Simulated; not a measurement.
A run for the program: R-wB97M-V/def2-TZVPPD on CH2O2 (SMILES O=CO) with ghost functions, monomers drawn apart or pushed together. Files ending in .json are basis or fitting sets from the Basis Set Exchange.

Input:
```yaml
crystal:
  periodic: [false, false, false]
  atoms:
    - {symbol: O, position_ang: [0.89258600, 0.29208037, 4.47712256]}
    - {symbol: C, position_ang: [0.01941637, 0.57660925, 5.24893587]}
    - {symbol: O, position_ang: [-1.27455870, 0.71790242, 4.93635537]}
    - {symbol: H, position_ang: [0.16772731, 0.75985405, 6.32062810]}
    - {symbol: H, position_ang: [-1.37369586, 0.54932944, 3.98085160]}
basis:
  gaussian:
    orbitals: def2-TZVPPD.json
    ghost_atoms:
      - {symbol: Si, position_ang: [0.10655027, -0.31917526, 0.64220098]}
      - {symbol: H, position_ang: [-0.27518128, -0.53061173, -0.77427612]}
      - {symbol: H, position_ang: [0.68623971, -1.55908719, 1.19231386]}
      - {symbol: H, position_ang: [-1.14324738, 0.00998596, 1.38020952]}
      - {symbol: H, position_ang: [1.04486590, 0.81481815, 0.74117111]}
hamiltonian:
  xc: {name: wB97M-V}
scf: {lower_state_search: off}
```

It printed:

```
WARN dft: RAYON_NUM_THREADS=2 ignored (pool sized by the plan → 2); use --threads N
Functional definition: wB97M-V
these checks for a lower state are left out or cut short: stability, starts, cluster_reference, orbital_swaps, neighbouring_geometries, increment
integrals: 0.24 GiB planned
1170 factors; their error is unknown
integrals: 0.28 GiB planned
367 factors; integrals over basis functions are off by at most 3.5e-5 eV
mean field: 1.84 GiB planned
mean field evaluation 1: about -5160.3234 eV, gradient 5.1e1 eV
mean field evaluation 2: about -5159.1864 eV, gradient 6.0e1 eV
mean field evaluation 4: about -5164.4786 eV, gradient 3.0e0 eV
mean field evaluation 8: about -5164.4970 eV, gradient 4.3e-2 eV
mean field evaluation 16: about -5164.4980 eV, gradient 1.1e-5 eV
mean field -5164.49800774 eV, -189.7918011619 hartree, gradient 2.8e-6 eV, S^2 0.000000; 0 other end points of the search recorded, 0 dependent functions left out
reference -5164.49806587 eV, -189.7918032982 hartree; 12, 12 occupied and 255, 255 virtual orbitals, 1170 factors
Total energy: -5164.49806587 eV, -189.7918032982 hartree
Checks for a lower state left out: stability, starts, cluster_reference, orbital_swaps, neighbouring_geometries, increment
```

The run converged.

Cost: very roughly 11 core-seconds.
